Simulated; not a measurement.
Born–Oppenheimer molecular dynamics of BFH₃N (6 atoms, charge 0, multiplicity 1). It starts from a relaxed structure.

Theory: RKS BHLYP-D4/6-31G.

```
ensemble        : NVT, Langevin thermostat
time step       : 0.25 fs
steps asked     : 250
set temperature : 700 K
friction        : 0.02 /fs
seed            : 97044
```

Frames 2.5 fs apart, positions in Å, forces in eV/Å.

Velocities at 10 fs (Å/ps):

```
B -4.68 -1.85 -0.98
N -5.34 -3.43 7.26
H 12.03 3.77 -11.07
H 9.55 12.03 -5.49
F -2.65 -1.41 0.58
H -29.07 4.66 35.07
```

```xyz
6
Properties=species:S:1:pos:R:3:forces:R:3 time_fs=10 energy_less_start_eV=0.310 T=296
B -0.088 -0.007 0.090 1.62 -0.34 -0.64
N 0.004 0.004 1.499 -0.05 0.00 -1.29
H -0.749 -0.358 2.028 -0.39 0.15 0.68
H 0.861 0.229 2.001 -0.69 -0.28 -0.50
F 1.129 0.116 -0.588 -0.09 0.39 0.37
H -0.921 -0.198 -0.762 -0.41 0.08 1.37
6
Properties=species:S:1:pos:R:3:forces:R:3 time_fs=12.5 energy_less_start_eV=0.186 T=493
B -0.092 -0.009 0.087 1.44 -0.27 1.01
N -0.009 -0.006 1.513 0.12 0.21 -2.90
H -0.760 -0.366 2.027 -0.63 0.00 1.05
H 0.850 0.251 1.959 -0.17 -0.25 0.27
F 1.121 0.110 -0.585 -0.35 0.33 0.17
H -1.007 -0.183 -0.628 -0.41 -0.03 0.39
6
Properties=species:S:1:pos:R:3:forces:R:3 time_fs=15 energy_less_start_eV=0.170 T=571
B -0.086 -0.008 0.092 0.13 -0.42 1.70
N -0.025 -0.012 1.513 -1.50 -0.47 -2.62
H -0.786 -0.367 2.065 0.42 0.51 0.14
H 0.816 0.268 1.908 1.21 0.11 1.33
F 1.107 0.102 -0.579 -0.14 0.34 -0.20
H -1.094 -0.162 -0.479 -0.12 -0.07 -0.35
6
Properties=species:S:1:pos:R:3:forces:R:3 time_fs=17.5 energy_less_start_eV=0.215 T=540
B -0.085 -0.014 0.102 -1.20 -0.51 1.57
N -0.047 -0.023 1.502 0.94 0.30 -0.60
H -0.774 -0.342 2.110 -0.01 0.35 -0.12
H 0.813 0.283 1.917 -0.07 -0.37 0.56
F 1.092 0.095 -0.572 -0.01 0.32 -0.48
H -1.174 -0.143 -0.336 0.34 -0.10 -0.94
6
Properties=species:S:1:pos:R:3:forces:R:3 time_fs=20 energy_less_start_eV=0.404 T=407
B -0.087 -0.019 0.123 -2.26 -0.62 0.11
N -0.063 -0.029 1.483 2.55 0.91 2.72
H -0.761 -0.260 2.155 -0.60 0.07 -0.55
H 0.791 0.278 1.970 -0.63 -0.61 -0.50
F 1.081 0.091 -0.565 -0.11 0.27 -0.54
H -1.242 -0.153 -0.224 1.04 -0.02 -1.25
6
Properties=species:S:1:pos:R:3:forces:R:3 time_fs=22.5 energy_less_start_eV=0.445 T=425
B -0.099 -0.036 0.142 -2.47 -0.44 -1.36
N -0.072 -0.033 1.477 0.97 0.55 4.66
H -0.793 -0.176 2.181 -0.16 0.01 -1.39
H 0.749 0.234 1.995 0.46 -0.25 -0.35
F 1.065 0.091 -0.555 -0.13 0.14 -0.51
H -1.266 -0.163 -0.223 1.33 0.00 -1.05
6
Properties=species:S:1:pos:R:3:forces:R:3 time_fs=25 energy_less_start_eV=0.208 T=656
B -0.122 -0.054 0.158 -1.41 -0.13 -2.04
N -0.078 -0.040 1.490 -0.94 0.12 3.07
H -0.860 -0.119 2.124 0.05 -0.08 -0.75
H 0.729 0.184 1.986 1.58 0.13 0.66
F 1.042 0.090 -0.545 0.00 0.03 -0.39
H -1.218 -0.161 -0.320 0.73 -0.06 -0.54
6
Properties=species:S:1:pos:R:3:forces:R:3 time_fs=27.5 energy_less_start_eV=0.059 T=888
B -0.145 -0.066 0.160 0.36 0.20 -0.95
N -0.086 -0.048 1.520 0.57 0.37 0.65
H -0.931 -0.079 2.030 -0.31 -0.09 0.75
H 0.770 0.158 2.015 -0.51 -0.27 -0.02
F 1.024 0.091 -0.538 0.25 -0.04 -0.26
H -1.135 -0.150 -0.447 -0.36 -0.17 -0.17
6
Properties=species:S:1:pos:R:3:forces:R:3 time_fs=30 energy_less_start_eV=0.223 T=568
B -0.162 -0.082 0.156 1.03 0.43 0.13
N -0.096 -0.054 1.557 -0.81 0.11 -1.89
H -1.006 -0.022 1.974 0.57 -0.06 1.08
H 0.775 0.129 2.028 -0.70 -0.14 0.31
F 1.010 0.090 -0.533 0.62 -0.11 -0.11
H -1.069 -0.144 -0.581 -0.72 -0.24 0.47
6
Properties=species:S:1:pos:R:3:forces:R:3 time_fs=32.5 energy_less_start_eV=0.376 T=330
B -0.171 -0.098 0.157 0.66 0.53 -0.11
N -0.113 -0.060 1.577 -2.53 -0.01 -2.69
H -1.044 0.038 1.980 1.30 -0.22 0.75
H 0.741 0.078 2.058 0.09 0.09 0.66
F 1.002 0.087 -0.526 0.87 -0.16 0.04
H -1.039 -0.155 -0.679 -0.39 -0.22 1.34
6
Properties=species:S:1:pos:R:3:forces:R:3 time_fs=35 energy_less_start_eV=0.340 T=403
B -0.174 -0.108 0.156 0.83 0.52 0.31
N -0.139 -0.060 1.584 -0.35 -0.07 -2.84
H -1.001 0.093 2.019 -0.83 -0.14 1.08
H 0.689 0.026 2.129 0.16 0.05 0.03
F 1.000 0.089 -0.526 0.88 -0.20 0.20
H -1.013 -0.196 -0.692 -0.70 -0.17 1.22
6
Properties=species:S:1:pos:R:3:forces:R:3 time_fs=37.5 energy_less_start_eV=0.268 T=517
B -0.171 -0.115 0.152 0.45 0.60 0.95
N -0.163 -0.049 1.581 -0.65 0.04 -1.53
H -0.985 0.151 2.105 -0.53 -0.33 -0.06
H 0.634 -0.055 2.177 0.63 0.07 -0.32
F 1.001 0.088 -0.526 0.77 -0.28 0.19
H -1.038 -0.229 -0.642 -0.68 -0.10 0.77
```

Of the whole run (62 fs, mean temperature of the second half 609 K): The mean temperature of the second half is 13 % below the set value. A run of 0.062 ps of so small a system gives no equilibrium averages. Limits of this set-up: no polarisation functions.

Time of the run: 3.2 min on 1 thread of Arm Neoverse V1, on a shared host, peak memory 0.079 GiB.
